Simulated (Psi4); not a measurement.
**C3H3N (SMILES C[C]C#N): UMP3/6-311+G(d,p)**

What is the vertical ionisation energy of C3H3N at UMP3/6-311+G**? 

Program for the calculation: Psi4 1.11.

2 further runs of the same task are left out: 1 that didn't finish, 1 set aside as unsound or not needed.

### 1 Starting point

C3H3N has 7 atoms, charge 0, and is taken as a triplet. As SMILES, `C[C]C#N`. The shape is that of a GFN2-xTB optimisation.

Bond lengths: C1–C2 1.425 Å, C2–C3 1.275 Å, C3–N4 1.197 Å, C1–H5 1.094 Å, C1–H6 1.095 Å, C1–H7 1.095 Å. Angles: C1–C2–C3 179.9°, C2–C3–N4 179.9°, C2–C1–H5 110.6°, C2–C1–H6 110.6°, C2–C1–H7 110.6°, H5–C1–H6 108.3°, H5–C1–H7 108.3°, H6–C1–H7 108.3°.

### 2 The energy at UMP3/6-311+G(d,p)

File calc.inp:

```
memory 1600 MB

molecule geom {
  0 3
  C     -1.06264969     1.45952997    -0.42199474
  C      0.48155891    -0.66117738     0.18825452
  C      1.86130464    -2.55776321     0.73997896
  N      3.15914965    -4.33775294     1.25440020
  H     -2.00877887     1.17195145    -2.23845618
  H     -2.51053895     1.74627701     1.02691497
  H      0.07997321     3.17891618    -0.54911662
  units bohr
  symmetry c1
}

set basis 6-311+G**
set reference uhf
set puream true
set e_convergence 1e-09
set d_convergence 1e-08
set scf_type pk
set num_frozen_docc 4
set maxiter 200
set mp_type conv

E, wfn = energy('mp3', return_wfn=True)
print_variables()
```

Started as:

```bash
$ psi4 -i calc.inp -o calc.out -n 1
```

calc.out:

```text
Psi4 1.11 release

   => Loading Basis Set <=

    Name: 6-311+G**
    Role: ORBITAL
    Keyword: BASIS

         ---------------------------------------------------------
                                   SCF
                              UHF Reference
                        1 Threads,   1525 MiB Core
         ---------------------------------------------------------

  ==> Geometry <==

    Molecular point group: c1
    Full point group: C1

    Geometry (in Bohr), charge = 0, multiplicity = 3:

       Center              X                  Y                   Z               Mass
    ------------   -----------------  -----------------  -----------------  -----------------
         C           -2.102247607832     2.887304342684    -0.834352116600    12.000000000000
         C           -0.558039007832     0.766596992684    -0.224102856600    12.000000000000
         C            0.821706722168    -1.129988837316     0.327621583400    12.000000000000
         N            2.119551732168    -2.909978567316     0.842042823400    14.003074004430
         H           -3.048376787832     2.599725822684    -2.650813556600     1.007825032230
         H           -3.550136867832     3.174051382684     0.614557593400     1.007825032230
         H           -0.959624707832     4.606690552684    -0.961473996600     1.007825032230

  Running in c1 symmetry.

  Rotational constants: A =      5.31169  B =      0.13289  C =      0.13288 [cm^-1]
  Rotational constants: A = 159240.56540  B =   3983.80318  C =   3983.78779 [MHz]
  Nuclear repulsion =   88.252564486382141

  Charge       = 0
  Multiplicity = 3
  Electrons    = 28
  Nalpha       = 15
  Nbeta        = 13

  ==> Algorithm <==

  SCF Algorithm Type is PK.
  DIIS enabled.
  MOM disabled.
  Fractional occupation disabled.
  Guess Type is SAD.
  Energy threshold   = 1.00e-09
  Density threshold  = 1.00e-08
  Integral threshold = 1.00e-12

  ==> Primary Basis <==

  Basis Set: 6-311+G**
    Blend: 6-311+G**
    Number of shells: 52
    Number of basis functions: 106
    Number of Cartesian functions: 110
    Spherical Harmonics?: true
    Max angular momentum: 2

  ==> Integral Setup <==

  Using in-core PK algorithm.
   Calculation information:
      Number of atoms:                   7
      Number of AO shells:              52
      Number of primitives:             94
      Number of atomic orbitals:       110
      Number of basis functions:       106

      Integral cutoff                 1.00e-12
      Number of threads:                 1

  Performing in-core PK
  Using 32165912 doubles for integral storage.
  We computed 854815 shell quartets total.
  Whereas there are 950131 unique shell quartets.

  ==> DiskJK: Disk-Based J/K Matrices <==

    J tasked:                  Yes
    K tasked:                  Yes
    wK tasked:                  No
    Memory [MiB]:             1144
    Schwarz Cutoff:          1E-12

  Minimum eigenvalue in the overlap matrix is 2.2933971006E-06.
  Reciprocal condition number of the overlap matrix is 2.8130224118E-07.
    Using symmetric orthogonalization.

  ==> Pre-Iterations <==

  SCF Guess: Superposition of Atomic Densities via on-the-fly atomic UHF (no occupation information).

   -------------------------
    Irrep   Nso     Nmo
   -------------------------
     A        106     106
   -------------------------
    Total     106     106
   -------------------------

  ==> Iterations <==

                        Total Energy        Delta E     RMS |[F,P]|

   @UHF iter SAD:  -168.57809422106536   -1.68578e+02   0.00000e+00
   @UHF iter   1:  -169.59916336450280   -1.02107e+00   3.92902e-03 DIIS/ADIIS
   @UHF iter   2:  -169.70332667202260   -1.04163e-01   2.49839e-03 DIIS/ADIIS
   @UHF iter   3:  -169.73969912348076   -3.63725e-02   9.78157e-04 DIIS/ADIIS
   @UHF iter   4:  -169.75228329764272   -1.25842e-02   5.63769e-04 DIIS/ADIIS
   @UHF iter   5:  -169.75962004354250   -7.33675e-03   2.81400e-04 DIIS/ADIIS
   @UHF iter   6:  -169.76224644491728   -2.62640e-03   1.07369e-04 DIIS/ADIIS
   @UHF iter   7:  -169.76258834324915   -3.41898e-04   4.67759e-05 DIIS
   @UHF iter   8:  -169.76264982781322   -6.14846e-05   2.37036e-05 DIIS
   @UHF iter   9:  -169.76267109943291   -2.12716e-05   8.22743e-06 DIIS
   @UHF iter  10:  -169.76267354151915   -2.44209e-06   2.24780e-06 DIIS
   @UHF iter  11:  -169.76267364080059   -9.92814e-08   1.01469e-06 DIIS
   @UHF iter  12:  -169.76267365595481   -1.51542e-08   3.98089e-07 DIIS
   @UHF iter  13:  -169.76267365936755   -3.41274e-09   1.65414e-07 DIIS
   @UHF iter  14:  -169.76267366008940   -7.21855e-10   5.61234e-08 DIIS
   @UHF iter  15:  -169.76267366016552   -7.61133e-11   1.67665e-08 DIIS
   @UHF iter  16:  -169.76267366017055   -5.03064e-12   4.04977e-09 DIIS
  Energy and wave function converged.

  ==> Post-Iterations <==

   @Spin Contamination Metric:   3.248201402E-01
   @S^2 Expected:                2.000000000E+00
   @S^2 Observed:                2.324820140E+00
   @S   Expected:                1.000000000E+00
   @S   Observed:                1.000000000E+00

    Orbital Energies [Eh]
    ---------------------

    Alpha Occupied:

       1A    -15.608504     2A    -11.293774     3A    -11.271275
       4A    -11.255170     5A     -1.264762     6A     -1.116099
       7A     -0.963849     8A     -0.685034     9A     -0.641911
      10A     -0.641897    11A     -0.608113    12A     -0.563605
      13A     -0.563603    14A     -0.400856    15A     -0.400851

    Alpha Virtual:

[... 23 lines left out ...]
    Final Occupation by Irrep:
[... 6 lines left out ...]
  @UHF Final Energy:  -169.76267366017055
[... 3 lines left out ...]
    Nuclear Repulsion Energy =             88.2525644863821412
    One-Electron Energy =                -402.8796264278892068
    Two-Electron Energy =                 144.8643882813365167
    Total Energy =                       -169.7626736601705488
[... 23 lines left out ...]
 Dipole X            :          2.8166574           -3.7527556           -0.9360982
 Dipole Y            :         -3.8689356            5.1540928            1.2851572
 Dipole Z            :          1.1171016           -1.4884305           -0.3713289
[... 20 lines left out ...]
 OEINTS: Overlap, kinetic, potential, dipole, and quadrupole integrals
[... 12 lines left out ...]
  CCL_ENERGY                    => (empty)
[... 21 lines left out ...]
  DIE_IF_NOT_CONVERGED          => (empty)
[... 16 lines left out ...]
  E_CONVERGENCE                 => 1e-09           !
[... 14 lines left out ...]
  LS_THC_WEIGHTS_TOLERANCE      => (empty)
[... 1 line left out ...]
  MAX_MOGRAD_CONVERGENCE        => (empty)
[... 1 line left out ...]
  MBIS_D_CONVERGENCE            => (empty)
[... 30 lines left out ...]
  PCG_CONVERGENCE               => (empty)
[... 18 lines left out ...]
  RMS_MOGRAD_CONVERGENCE        => (empty)
  R_CONVERGENCE                 => (empty)
[... 8 lines left out ...]
  TPDM_ABCD_TYPE                => (empty)
  WFN                           => (empty)
  WFN_TYPE                      => OMP3            !
  WRITER_FILE_LABEL             => (empty)
  ZORA_BASIS_TOLERANCE          => (empty)
  ZORA_NR_DEBUG                 => (empty)
  ZORA_PRUNING_SCHEME           => (empty)
  ZORA_RADIAL_POINTS            => (empty)
  ZORA_SPHERICAL_POINTS         => (empty)

 ==============================================================================
 ==============================================================================
 ==============================================================================

                             MP3

 ==============================================================================
 ==============================================================================
 ==============================================================================

	MO spaces per irreps...

	IRREP   FC   AOCC  BOCC  AVIR    BVIR  FV
	==========================================
	   A     4    11     9    91     93     0
	==========================================

	Computing MP2 energy using SCF MOs (Canonical MP2)...
	==============================================================================
	Nuclear Repulsion Energy (a.u.)    :    88.25256448638214
	SCF Energy (a.u.)                  :  -169.76267366017055
	REF Energy (a.u.)                  :  -169.76267366017055
	Alpha-Alpha Contribution (a.u.)    :    -0.07468915238352
	Alpha-Beta Contribution (a.u.)     :    -0.36329163531553
	Beta-Beta Contribution (a.u.)      :    -0.05696799426902
	Scaled_SS Correlation Energy (a.u.):    -0.04388571555085
	Scaled_OS Correlation Energy (a.u.):    -0.43594996237863
	SCS-MP2 Total Energy (a.u.)        :  -170.24250933810001
	SOS-MP2 Total Energy (a.u.)        :  -170.23495278608073
	SCSN-MP2 Total Energy (a.u.)       :  -169.99439023827901
	SCS-MP2-VDW Total Energy (a.u.)    :  -170.29351552670070
	SOS-PI-MP2 Total Energy (a.u.)     :  -170.27128194961227
	MP2 Correlation Energy (a.u.)      :    -0.49494878196807
	MP2 Total Energy (a.u.)            :  -170.25762244213863
	==============================================================================

	Computing MP3 energy using SCF MOs (Canonical MP3)...
	==============================================================================
	Nuclear Repulsion Energy (a.u.)    :    88.25256448638214
	SCF Energy (a.u.)                  :  -169.76267366017055
	REF Energy (a.u.)                  :  -169.76267366017055
	Alpha-Alpha Contribution (a.u.)    :    -0.07284545905482
	Alpha-Beta Contribution (a.u.)     :    -0.40017362687051
	Beta-Beta Contribution (a.u.)      :    -0.05428307000278
	MP2.5 Correlation Energy (a.u.)    :    -0.51112546894809
	MP2.5 Total Energy (a.u.)          :  -170.27379912911863
	SCS-MP3 Total Energy (a.u.)        :  -170.25059768159002
	3rd Order Energy (a.u.)            :    -0.03235337396004
	MP3 Correlation Energy (a.u.)      :    -0.52730215592810
	MP3 Total Energy (a.u.)            :  -170.28997581609866
	==============================================================================

	total time  =         72 seconds =       1.20 minutes

  Variable Map:
  ----------------------------------------------------------------------------
  "CURRENT CORRELATION ENERGY"             =>      -0.527302155928
  "CURRENT ENERGY"                         =>    -170.289975816099
  "CURRENT REFERENCE ENERGY"               =>    -169.762673660171
  "DD SOLVATION ENERGY"                    =>       0.000000000000
  "HF KINETIC ENERGY"                      =>     169.874807729100
  "HF POTENTIAL ENERGY"                    =>    -339.637481389270
  "HF TOTAL ENERGY"                        =>    -169.762673660171
  "HF VIRIAL RATIO"                        =>       1.999339901717
  "MP2 CORRELATION ENERGY"                 =>      -0.494948781968
  "MP2 DOUBLES ENERGY"                     =>      -0.494948781968
  "MP2 OPPOSITE-SPIN CORRELATION ENERGY"   =>      -0.363291635316
  "MP2 SAME-SPIN CORRELATION ENERGY"       =>      -0.131657146653
  "MP2 SINGLES ENERGY"                     =>       0.000000000000
  "MP2 TOTAL ENERGY"                       =>    -170.257622442139
  "MP2.5 CORRELATION ENERGY"               =>      -0.511125468948
  "MP2.5 DOUBLES ENERGY"                   =>      -0.511125468948
  "MP2.5 OPPOSITE-SPIN CORRELATION ENERGY" =>      -0.381732631093
  "MP2.5 SAME-SPIN CORRELATION ENERGY"     =>      -0.129392837855
  "MP2.5 SINGLES ENERGY"                   =>       0.000000000000
  "MP2.5 TOTAL ENERGY"                     =>    -170.273799129119
  "MP3 CORRELATION ENERGY"                 =>      -0.527302155928
  "MP3 DOUBLES ENERGY"                     =>      -0.527302155928
  "MP3 OPPOSITE-SPIN CORRELATION ENERGY"   =>      -0.400173626871
  "MP3 SAME-SPIN CORRELATION ENERGY"       =>      -0.127128529058
  "MP3 SINGLES ENERGY"                     =>       0.000000000000
  "MP3 TOTAL ENERGY"                       =>    -170.289975816099
  "NUCLEAR REPULSION ENERGY"               =>      88.252564486382
  "ONE-ELECTRON ENERGY"                    =>    -402.879626427889
  "PCM POLARIZATION ENERGY"                =>       0.000000000000
  "PE ENERGY"                              =>       0.000000000000
  "SCF ITERATION ENERGY"                   =>    -169.762673660171
  "SCF ITERATIONS"                         =>      16.000000000000
  "SCF TOTAL ENERGY"                       =>    -169.762673660171
  "SCS(N)-MP2 CORRELATION ENERGY"          =>      -0.231716578108
  "SCS(N)-MP2 TOTAL ENERGY"                =>    -169.994390238279
  "SCS-MP2 CORRELATION ENERGY"             =>      -0.479835677929
  "SCS-MP2 TOTAL ENERGY"                   =>    -170.242509338100
  "SCS-MP2-VDW CORRELATION ENERGY"         =>      -0.530841866530
  "SCS-MP2-VDW TOTAL ENERGY"               =>    -170.293515526701
  "SCS-MP3 CORRELATION ENERGY"             =>      -0.487924021419
  "SCS-MP3 TOTAL ENERGY"                   =>    -170.250597681590
  "SOS-MP2 CORRELATION ENERGY"             =>      -0.472279125910
  "SOS-MP2 TOTAL ENERGY"                   =>    -170.234952786081
  "SOS-PI-MP2 CORRELATION ENERGY"          =>      -0.508608289442
  "SOS-PI-MP2 TOTAL ENERGY"                =>    -170.271281949612
  "TWO-ELECTRON ENERGY"                    =>     144.864388281337

  Array Variable Map:
  ----------------------------------------------------------------------------
  "CURRENT DIPOLE"                         =>      -0.936098186673 ... -0.371328925625 1 by 3
  "SCF DIPOLE"                             =>      -0.936098186673 ... -0.371328925625 1 by 3
  "SCF TOTAL ENERGIES"                     =>    -168.578094221065 ... -169.762673660171 1 by 17

    Psi4 run time: 0:01:24.99
```

It took 89 s on 1 thread of AMD EPYC, shared host; peak memory 1.3 GiB.

(Part 1 of 2 ends here.)
